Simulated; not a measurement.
A made-up structure of C3H6N (charge +1), closed shell:

C1  (-1.117, -0.165, -0.248)
C2  (1.042, 1.231, 0.121)
C3  (0.004, -1.150, 0.119)
N4  (0.225, 0.265, 0.026)
H5  (-1.459, -0.127, -1.279)
H6  (-1.880, 0.055, 0.495)
H7  (0.420, -1.778, -0.664)
H8  (0.000, -1.597, 1.110)
H9  (0.737, 2.231, -0.054)
H10  (2.058, 1.070, 0.378)
(Å)

It is relaxed with PBE-D4/def2-SVP and then PBE0-D4/def2-TZVP. Atoms count as bonded within 1.22 times the sum of their covalent radii (H–H: 0.88 Å). The end point is not checked to be a true minimum.

(1) Does its bonding change? (A judgement: the text doesn't fix the answer.)

Answers

(1) Computed: No: no bond forms or breaks.

Where it ends: The first stage lowers the energy by 0.14 eV in 5 steps. It ends as C₃H₆N ([CH2][N]1[CH2][CH2]1), total charge +1:
C1  (-1.115, -0.188, -0.245)
C2  (1.029, 1.215, 0.119)
C3  (-0.019, -1.151, 0.113)
N4  (0.219, 0.259, 0.025)
H5  (-1.427, -0.109, -1.281)
H6  (-1.851, 0.074, 0.507)
H7  (0.435, -1.746, -0.671)
H8  (0.012, -1.563, 1.116)
H9  (0.683, 2.229, -0.066)
H10  (2.064, 1.015, 0.385)
(Å)

Labels in which every atom is bracketed show which atoms are joined, not bond orders.

For scale, one of the runs: PBE0-D4/def2-TZVP relaxation, 160 basis functions, launched by `dft run in.yaml --threads 2 --pin off --events-out ev --progress --plain --max-ram 4352MiB`. The run took about 22 s on 2 CPU threads of an Arm Neoverse V2 (shared host).
